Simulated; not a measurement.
The input, for the program:

```yaml
crystal:
  periodic: [false, false, false]
  atoms:
    - {symbol: Se, position_ang: [0.000000, 0.000000, 0.000000]}
    - {symbol: Na, position_ang: [0.000000, 0.000000, 2.952000]}
basis:
  gaussian: {orbitals: def2-SVPD}
total_charge: 1
magnetization: {spin_polarized: false}
correlation: {method: bccd_t, electrons: valence}
scf: {omitted_lower_state_checks: [cluster_reference]}
output: {forces: true}
```

```sh
$ dft run in.yaml --threads 1 --pin off --events-out ev --progress --plain --max-ram 2393MiB
```

Question: Roughly how long does this take on 1 thread of Arm Neoverse V1, shared host, and how much host memory?

Answer: 11 s wall and 0.19 GiB.

```
these checks for a lower state are left out or cut short: cluster_reference
550 factors; integrals over basis functions are off by at most 6.6e-4 eV
mean field evaluation 1: about -69690.3153 eV, gradient 1.4e1 eV
mean field evaluation 2: about -69690.3256 eV, gradient 1.4e1 eV
mean field evaluation 4: about -69690.7420 eV, gradient 4.6e-1 eV
mean field evaluation 8: about -69690.7445 eV, gradient 9.1e-4 eV
mean field evaluation 16: about -69690.7445 eV, gradient 7.2e-3 eV
mean field evaluation 32: about -69689.7659 eV, gradient 7.9e-1 eV
mean field evaluation 64: about -69690.7431 eV, gradient 2.1e-1 eV
mean field -69690.74453219 eV, -2561.0876234748 hartree, gradient 9.5e-6 eV, S^2 0.000000; 7 other end points of the search recorded, 0 dependent functions left out; unrestricted orbitals would lower it
10 core orbitals not correlated: weight in the atoms' cores, before any rotation towards them, 1.000 or more for the frozen orbitals, at most 0.000 for the correlated occupied ones
reference -69690.74453219 eV, -2561.0876234748 hartree; 12, 12 occupied and 37, 37 virtual orbitals, 550 factors
second order -5.61337749 eV of doubles, -0.00000000 eV of singles
cycle   1  -5.74184157 eV  change   -1.3e-1 eV  update   6.4e-2
cycle   2  -5.98204883 eV  change   -2.4e-1 eV  update   3.8e-2
cycle   3  -6.02155023 eV  change   -4.0e-2 eV  update   2.7e-2
cycle   4  -6.06196708 eV  change   -4.0e-2 eV  update   1.9e-2
cycle   5  -6.09864630 eV  change   -3.7e-2 eV  update   1.0e-2
cycle   6  -6.09915046 eV  change   -5.0e-4 eV  update   4.9e-3
cycle   7  -6.10166512 eV  change   -2.5e-3 eV  update   3.9e-3
cycle   8  -6.10690124 eV  change   -5.2e-3 eV  update   3.0e-3
cycle   9  -6.10653027 eV  change    3.7e-4 eV  update   1.4e-3
cycle  10  -6.10691192 eV  change   -3.8e-4 eV  update   3.1e-4
cycle  11  -6.10706956 eV  change   -1.6e-4 eV  update   1.1e-4
cycle  12  -6.10701782 eV  change    5.2e-5 eV  update   4.3e-5
cycle  13  -6.10702836 eV  change   -1.1e-5 eV  update   1.5e-5
cycle  14  -6.10701989 eV  change    8.5e-6 eV  update   4.0e-6
cycle  15  -6.10701655 eV  change    3.3e-6 eV  update   1.1e-6
cycle  16  -6.10701689 eV  change   -3.4e-7 eV  update   4.0e-7
perturbative correction -0.21386095 eV, -0.0078592448 hartree
the calculation of the forces begins
Total energy: -69697.06541003 eV, -2561.3199114508 hartree
Atom 0 at     0.000000     0.000000     0.000000 Å, force    -0.000000    -0.000000    -0.151007 eV/Å
Atom 1 at     0.000000     0.000000     2.952000 Å, force     0.000000     0.000000     0.151007 eV/Å
Dipole moment:    -0.000000    -0.000000     1.818188 e Å
Checks for a lower state left out: cluster_reference
```

Forces (eV/Å):
```
Se   0.000  0.000 -0.151
Na   0.000  0.000  0.151
```
